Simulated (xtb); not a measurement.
Input for xtb:
```
$ xtb mol.xyz --gfn 0 --chrg 1 --uhf 2 --json

# file mol.xyz
9

C      0.03643608     1.13523166     0.30091216
C      0.06332066    -1.14075396     0.27440395
C      0.78434756     0.01305905    -0.32576129
C     -0.65722656    -0.00261496    -0.44203833
H     -0.05911017     1.19718400     1.38170604
H      0.07077611     2.09485536    -0.19578110
H     -0.03043843    -1.23009773     1.35343571
H      0.12017894    -2.08747192    -0.24449230
H     -1.46267287    -0.00400040    -1.13996730
```

Problem. Give the total energy at the level GFN0-xTB (xtb).

Solution. -9.2500 Eh

Problem. Give the partial charges in atom order at the level GFN0-xTB.

Solution. C1 -0.18, C2 -0.18, C3 0.18, C4 0.02, H5 0.23, H6 0.24, H7 0.23, H8 0.24, H9 0.21
